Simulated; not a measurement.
Results of PBE-D3(BJ) (plane waves, PAW) for CaCl2 (Pnnm, No. 58).

Settings: plane-wave cutoff 520 eV, scalar-relativistic PAW data made under PBE.

Computed at the level's own relaxed cell.

What does this level give for the equilibrium volume per atom?


equilibrium volume per atom: 27.33 Å³/atom

Note: the bulk modulus comes from volumes at which shape and atoms were relaxed.

The computed numbers hold no vibrational or temperature effects.

Computing time: about 19 core-minutes (a rough figure).
